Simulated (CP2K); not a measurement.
# C4H2Cl2 (SMILES C#CC=C(Cl)Cl): PM6

What is the vertical electron affinity of C4H2Cl2 at PM6? 

The calculation is run with CP2K 2026.2.

3 further runs of the same task are left out: 2 that didn't finish, 1 set aside as unsound or not needed.

### Step 1. Starting point

C4H2Cl2: 8 atoms, total charge 0, spin state singlet. As SMILES, `C#CC=C(Cl)Cl`. Geometry: relaxed at GFN2-xTB.

Bond lengths: C1–C2 1.201 Å, C2–C3 1.405 Å, C3–C4 1.335 Å, C4–Cl5 1.719 Å, C4–Cl6 1.717 Å, C1–H7 1.049 Å, C3–H8 1.080 Å. Angles: C1–C2–C3 178.6°, C2–C3–C4 123.0°, C3–C4–Cl5 123.0°, C3–C4–Cl6 122.4°, Cl5–C4–Cl6 114.7°, C2–C1–H7 179.4°, C2–C3–H8 117.1°, C4–C3–H8 119.9°.

### Step 2. The energy at PM6

run.inp reads:

```
&GLOBAL
 PROJECT_NAME run
 RUN_TYPE ENERGY
 PRINT_LEVEL MEDIUM
&END GLOBAL
&FORCE_EVAL
 METHOD QUICKSTEP
 &DFT
  &QS
   METHOD PM6
   EPS_DEFAULT 1.0E-10
   &SE
    &COULOMB
     CUTOFF [angstrom] 50
     RC_RANGE [angstrom] 0
    &END COULOMB
    &EXCHANGE
     CUTOFF [angstrom] 50
     RC_RANGE [angstrom] 0
    &END EXCHANGE
   &END SE
  &END QS
  &POISSON
   PERIODIC NONE
   POISSON_SOLVER ANALYTIC
  &END POISSON
  &SCF
   SCF_GUESS ATOMIC
   EPS_SCF 1.0E-06
   MAX_SCF 100
   ADDED_MOS 4
   &DIAGONALIZATION
    ALGORITHM STANDARD
   &END DIAGONALIZATION
   &MIXING
    METHOD DIRECT_P_MIXING
    ALPHA 0.4
   &END MIXING
  &END SCF
  &PRINT
   &MOMENTS
    PERIODIC F
    REFERENCE COM
    MAX_MOMENT 1
   &END MOMENTS
   &MO ON
    ENERGIES T
    OCCUPATION_NUMBERS T
    NDIGITS 6
    &EACH
     QS_SCF 0
    &END EACH
    ADD_LAST NUMERIC
   &END MO
   &HIRSHFELD OFF
   &END HIRSHFELD
  &END PRINT
 &END DFT
 &SUBSYS
  &CELL
   ABC 14.8 13.9 11.4
   PERIODIC NONE
  &END CELL
  &COORD
   UNIT bohr
   C      3.0004127    -2.7073161     0.7091764
   C      1.0556010    -1.5536761     0.5054450
   C     -1.2527372    -0.2585334     0.2867659
   C     -1.4370611     2.0710642    -0.6640309
   Cl     1.1303208     3.7552260    -1.7252444
   Cl    -4.2749951     3.6239467    -0.9174242
   H      4.7079881    -3.7000838     0.8775888
   H     -2.9295290    -1.2306463     0.9277232
  &END COORD
  &TOPOLOGY
   &CENTER_COORDINATES
   &END CENTER_COORDINATES
  &END TOPOLOGY
 &END SUBSYS
&END FORCE_EVAL
```

On the command line:

```
OMP_NUM_THREADS=1 cp2k.psmp -i run.inp > run.out 2>&1
```

What it wrote:

```text
CP2K| version string:                                       CP2K version 2026.2
[...]
 GLOBAL| Method name                                                        CP2K
[...]
 GLOBAL| Run type                                                         ENERGY
[...]
                             - Atoms:                                          8
[...]
                             - Spherical basis functions:                     36
[...]
 Number of electrons:                                                         32
[...]
     1 P_Mix/Diag. 0.40E+00    0.0     0.92439590       -31.3963068150 -3.14E+01
[...]
    17 DIIS/Diag.  0.39E-06    0.0     0.00000096       -37.6280697709 -1.76E-11
  *** SCF run converged in    17 steps ***
  Core-core repulsion energy [eV]:                           2263.16373680206607
  Core Hamiltonian energy [eV]:                             -1622.83628263614719
  Two-electron integral energy [eV]:                        -3328.47860896874772
  Electronic energy [eV]:                                   -3287.07558712052105
  Total energy [eV]:                                        -1023.91185031845521
  Atomic reference energy [eV]:                              1025.79391607009416
  Heat of formation [kcal/mol]:                                43.40147072713799
[...]
 SE_DIPOLE| Moment [Debye]         -0.01132017       0.95465990      -0.39370965
 SE_DIPOLE| Derivative [a.u.]       0.00000000       0.00000000       0.00000000
 ENERGY| Total FORCE_EVAL ( QS ) energy [hartree]            -37.628069770944577
[...]
```

It took 0.48 s on 1 thread of Arm Neoverse N1, shared host; peak memory 0.14 GiB.

### Step 3. The doublet anion

mol.inp reads:

```
&FORCE_EVAL
 METHOD Quickstep
 &DFT
  CHARGE -1
  MULTIPLICITY 2
  LSD T
  ! Quickstep
  &QS
   METHOD PM6
   EPS_DEFAULT 1.0E-10
   &SE
    &COULOMB
     CUTOFF [angstrom] 50
     RC_RANGE [angstrom] 0
    &END COULOMB
    &EXCHANGE
     CUTOFF [angstrom] 50
     RC_RANGE [angstrom] 0
    &END EXCHANGE
   &END SE
  &END QS
  &POISSON
   PERIODIC NONE
   POISSON_SOLVER ANALYTIC
  &END POISSON
  ! self-consistent field
  &SCF
   SCF_GUESS ATOMIC
   EPS_SCF 1.0E-06
   MAX_SCF 100
   ADDED_MOS 2
   &DIAGONALIZATION
    ALGORITHM STANDARD
   &END DIAGONALIZATION
   &MIXING
    METHOD DIRECT_P_MIXING
    ALPHA 0.4
   &END MIXING
  &END SCF
  ! extra output
  &PRINT
   &MOMENTS
    PERIODIC F
    REFERENCE COM
    MAX_MOMENT 1
   &END MOMENTS
   &MO ON
    ENERGIES T
    OCCUPATION_NUMBERS T
    NDIGITS 6
    &EACH
     QS_SCF 0
    &END EACH
    ADD_LAST NUMERIC
   &END MO
   &HIRSHFELD OFF
   &END HIRSHFELD
  &END PRINT
 &END DFT
 &SUBSYS
  &CELL
   ABC [angstrom] 14.8 13.9 11.4
   PERIODIC NONE
  &END CELL
  &COORD
   UNIT bohr
   C      3.0004127    -2.7073161     0.7091764
   C      1.0556010    -1.5536761     0.5054450
   C     -1.2527372    -0.2585334     0.2867659
   C     -1.4370611     2.0710642    -0.6640309
   Cl     1.1303208     3.7552260    -1.7252444
   Cl    -4.2749951     3.6239467    -0.9174242
   H      4.7079881    -3.7000838     0.8775888
   H     -2.9295290    -1.2306463     0.9277232
  &END COORD
  &TOPOLOGY
   &CENTER_COORDINATES
   &END CENTER_COORDINATES
  &END TOPOLOGY
 &END SUBSYS
&END FORCE_EVAL

&GLOBAL
 PROJECT_NAME mol
 RUN_TYPE ENERGY
 PRINT_LEVEL MEDIUM
&END GLOBAL
```

On the command line:

```
OMP_NUM_THREADS=1 cp2k.psmp -i mol.inp -o mol.out
```

What it wrote:

```text
CP2K| version string:                                       CP2K version 2026.2
[...]
 GLOBAL| Method name                                                        CP2K
[...]
 GLOBAL| Run type                                                         ENERGY
[...]
                             - Atoms:                                          8
[...]
                             - Spherical basis functions:                     36
[...]
 Number of electrons:                                                         17
[...]
     1 P_Mix/Diag. 0.40E+00    0.0     0.43284799       -30.5961367823 -3.06E+01
[...]
    30 DIIS/Diag.  0.12E-05    0.0     0.00000092       -37.6765450508 -1.71E-11
  *** SCF run converged in    30 steps ***
  Core-core repulsion energy [eV]:                           2263.16373680206607
  Core Hamiltonian energy [eV]:                             -1662.45581352509589
  Two-electron integral energy [eV]:                        -3251.87770608722076
  Electronic energy [eV]:                                   -3288.39466656870627
  Total energy [eV]:                                        -1025.23092976664020
  Atomic reference energy [eV]:                              1025.79391607009416
  Heat of formation [kcal/mol]:                                12.98277360812413
[...]
 SE_DIPOLE| Moment [Debye]          1.36548947      -2.30173970       0.76386596
 SE_DIPOLE| Derivative [a.u.]       0.00000000       0.00000000       0.00000000
 ENERGY| Total FORCE_EVAL ( QS ) energy [hartree]            -37.676545050817829
[...]
```

Run time: 0.56 s. Hardware: 1 thread of Arm Neoverse N1, shared host; peak memory 0.14 GiB.

### Step 4. Outcome

Level: PM6.

```
                                         quantity          value
                    singlet C4H2Cl2: total energy   -37.62807 Eh
                   singlet C4H2Cl2: dipole moment         1.03 D
                     singlet C4H2Cl2: HOMO energy       -9.81 eV
                     singlet C4H2Cl2: LUMO energy       -0.60 eV
                   singlet C4H2Cl2: HOMO–LUMO gap        9.21 eV
               singlet C4H2Cl2: heat of formation  43.4 kcal/mol
                      doublet anion: total energy   -37.67655 Eh
doublet anion: HOMO energy (highest over α and β)       -2.03 eV
 doublet anion: LUMO energy (lowest over α and β)        5.69 eV
                 doublet anion: heat of formation  13.0 kcal/mol
vertical electron affinity (to the doublet anion)       1.319 eV
```

In words: At fixed nuclei the extra electron is bound by 1.32 eV (127 kJ/mol). A minimal valence basis can't be trusted even for the sign of an electron affinity.
